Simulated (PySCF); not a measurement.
Input for PySCF:
```python
from pyscf import gto, scf

mol = gto.Mole()
mol.atom = '''
    P    -0.00000000   -0.00000000   -0.98493774
    P     0.00000000    0.00000000    0.98493774
'''
mol.basis = '6-31g*'
mol.verbose = 4
mol.build()

mf = scf.RHF(mol)
mf.kernel()
mf.analyze()
```

**Question.** What is the computed total energy (PySCF with HF/6-31G*)?

**Answer.** -681.4134 Eh

**Question.** Predict the HOMO-LUMO gap from HF/6-31G*.

**Answer.** 10.12 eV

**Question.** Predict the HOMO energy from HF/6-31G*.

**Answer.** -9.87 eV
